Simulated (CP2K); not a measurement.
# AM1 run of AlH3 (SMILES [AlH3])

Aim: the vertical singlet–triplet gap of AlH3 at AM1, from 2 runs. 

Program for the calculation: CP2K 2026.2.

4 further runs of the same task are left out: 2 that didn't finish, 2 set aside as unsound or not needed.

## Step 1: Starting point

AlH3: 4 atoms, total charge 0, spin state singlet. As SMILES, `[AlH3]`. The coordinates come from a PBE0-D4/def2-TZVP relaxation.

Bond lengths: Al1–H2 1.586 Å, Al1–H3 1.586 Å, Al1–H4 1.586 Å. Angles: H2–Al1–H3 120.0°, H2–Al1–H4 120.0°, H3–Al1–H4 120.0°.

## Step 2: The energy at AM1

File job.inp:

```
&GLOBAL
 PROJECT job
 RUN_TYPE ENERGY
 PRINT_LEVEL MEDIUM
&END GLOBAL

&FORCE_EVAL
 METHOD QS
 &DFT
  CHARGE 0
  MULTIPLICITY 1
  &QS
   METHOD AM1
   EPS_DEFAULT 1.0E-10
   &SE
    &COULOMB
     CUTOFF [angstrom] 50
     RC_RANGE [angstrom] 0
    &END COULOMB
    &EXCHANGE
     CUTOFF [angstrom] 50
     RC_RANGE [angstrom] 0
    &END EXCHANGE
   &END SE
  &END QS
  &POISSON
   PERIODIC NONE
   POISSON_SOLVER ANALYTIC
  &END POISSON
  &SCF
   SCF_GUESS ATOMIC
   EPS_SCF 1.0E-06
   MAX_SCF 30
   &OT ON
    MINIMIZER DIIS
    PRECONDITIONER FULL_ALL
   &END OT
   &OUTER_SCF
    EPS_SCF 1.0E-06
    MAX_SCF 5
   &END OUTER_SCF
  &END SCF
  &PRINT
   &MOMENTS
    PERIODIC F
    REFERENCE COM
    MAX_MOMENT 1
   &END MOMENTS
   &MO_CUBES
    NLUMO 3
    NHOMO -1
    WRITE_CUBE F
   &END MO_CUBES
   &HIRSHFELD OFF
   &END HIRSHFELD
  &END PRINT
 &END DFT
 &SUBSYS
  &CELL
   ABC [angstrom] 18.1 17.5 18.7
   PERIODIC NONE
  &END CELL
  &COORD
   Al     0.013700    -0.014800    -0.005100
   H      0.633200     0.670900     1.283600
   H     -1.340800    -0.832000     0.105100
   H      0.749400     0.115700    -1.403900
  &END COORD
  &TOPOLOGY
   &CENTER_COORDINATES
   &END CENTER_COORDINATES
  &END TOPOLOGY
 &END SUBSYS
&END FORCE_EVAL
```

On the command line:

```console
$ OMP_NUM_THREADS=1 cp2k.psmp -i job.inp > job.out 2>&1
```

Standard output:

```text
CP2K| version string:                                       CP2K version 2026.2
[...]
 GLOBAL| Method name                                                        CP2K
[...]
 GLOBAL| Run type                                                         ENERGY
[...]
                             - Atoms:                                          4
[...]
                             - Spherical basis functions:                      7
[...]
 Number of electrons:                                                          6
[...]
     1 OT DIIS     0.15E+00    0.0     0.25690863        -2.4984254744 -2.50E+00
[...]
    10 OT DIIS     0.15E+00    0.0     0.00000074        -3.2996559755 -8.17E-12
  *** SCF run converged in    10 steps ***
  Core-core repulsion energy [eV]:                             78.43734855987404
  Core Hamiltonian energy [eV]:                              -112.15215793287052
  Two-electron integral energy [eV]:                         -112.14679194203492
  Electronic energy [eV]:                                    -168.22555390388797
  Total energy [eV]:                                          -89.78820534401396
  Atomic reference energy [eV]:                                90.83517751310077
  Heat of formation [kcal/mol]:                                24.14375369679857
[...]
 SE_DIPOLE| Moment [Debye]          0.00078409      -0.00120686       0.00019538
 SE_DIPOLE| Derivative [a.u.]       0.00000000       0.00000000       0.00000000
 *** WARNING in qs_scf_post_se.F:140 :: Printing of MO cube files not ***
 *** implemented for Semi-Empirical method.                           ***
 ENERGY| Total FORCE_EVAL ( QS ) energy [hartree]             -3.299655975503812
[...]
```

Wall time 0.42 s (1 thread of Arm Neoverse V2, shared host).

## Step 3: The triplet at the same level

File gas.inp:

```
&global
    project gas
    run_type ENERGY
    print_level MEDIUM
&end

&force_eval
    method Quickstep
    &dft
        charge 0
        multiplicity 3
        uks T
        # Quickstep
        &qs
            method AM1
            eps_default 1.0E-10
            &se
                &coulomb
                    cutoff [angstrom] 50
                    rc_range [angstrom] 0
                &end
                &exchange
                    cutoff [angstrom] 50
                    rc_range [angstrom] 0
                &end
            &end
        &end
        &poisson
            periodic NONE
            poisson_solver ANALYTIC
        &end
        # SCF settings
        &scf
            scf_guess ATOMIC
            eps_scf 1.0E-06
            max_scf 30
            &ot ON
                minimizer DIIS
                preconditioner FULL_ALL
            &end
            &outer_scf
                eps_scf 1.0E-06
                max_scf 5
            &end
        &end
        # extra output
        &print
            &moments
                periodic F
                reference COM
                max_moment 1
            &end
            &mo_cubes
                nlumo 3
                nhomo -1
                write_cube F
            &end
            &hirshfeld OFF
            &end
        &end
    &end
    &subsys
        &cell
            abc [angstrom] 18.1 17.5 18.7
            periodic NONE
        &end
        &coord
            Al     0.013700    -0.014800    -0.005100
            H      0.633200     0.670900     1.283600
            H     -1.340800    -0.832000     0.105100
            H      0.749400     0.115700    -1.403900
        &end
        &topology
            &center_coordinates
            &end
        &end
    &end
&end
```

On the command line:

```console
$ OMP_NUM_THREADS=1 cp2k.psmp -i gas.inp > gas.out 2>&1
```

Standard output:

```text
CP2K| version string:                                       CP2K version 2026.2
[...]
 GLOBAL| Method name                                                        CP2K
[...]
 GLOBAL| Run type                                                         ENERGY
[...]
                             - Atoms:                                          4
[...]
                             - Spherical basis functions:                      7
[...]
 Number of electrons:                                                          4
[...]
     1 OT DIIS     0.15E+00    0.0     0.14189626        -2.5280792583 -2.53E+00
[...]
    27 OT DIIS     0.15E+00    0.0     0.00000094        -3.1603622110 -4.41E-11
  *** SCF run converged in    27 steps ***
  Core-core repulsion energy [eV]:                             78.43734855987404
  Core Hamiltonian energy [eV]:                              -114.36042170515258
  Two-electron integral energy [eV]:                         -100.14951220917997
  Electronic energy [eV]:                                    -164.43517780974256
  Total energy [eV]:                                          -85.99782924986852
  Atomic reference energy [eV]:                                90.83517751310077
  Heat of formation [kcal/mol]:                               111.55190984205781
[...]
 SE_DIPOLE| Moment [Debye]          1.63947073       0.99373541      -0.13185968
 SE_DIPOLE| Derivative [a.u.]       0.00000000       0.00000000       0.00000000
 *** WARNING in qs_scf_post_se.F:140 :: Printing of MO cube files not ***
 *** implemented for Semi-Empirical method.                           ***
 ENERGY| Total FORCE_EVAL ( QS ) energy [hartree]             -3.160362211021776
[...]
```

Wall time 0.82 s (1 thread of Arm Neoverse V2, shared host).

## Step 4: Summary of results

At AM1:

| quantity | value |
| --- | --- |
| singlet: total energy | -3.29966 Eh |
| singlet: dipole moment | 0.00 D |
| singlet: heat of formation | 24.1 kcal/mol |
| triplet: total energy | -3.16036 Eh |
| triplet: dipole moment | 1.92 D |
| triplet: heat of formation | 111.6 kcal/mol |
| vertical energy of the triplet above the singlet | 3.790 eV |

What this shows: At this shape the triplet lies 3.79 eV (366 kJ/mol) above the singlet.
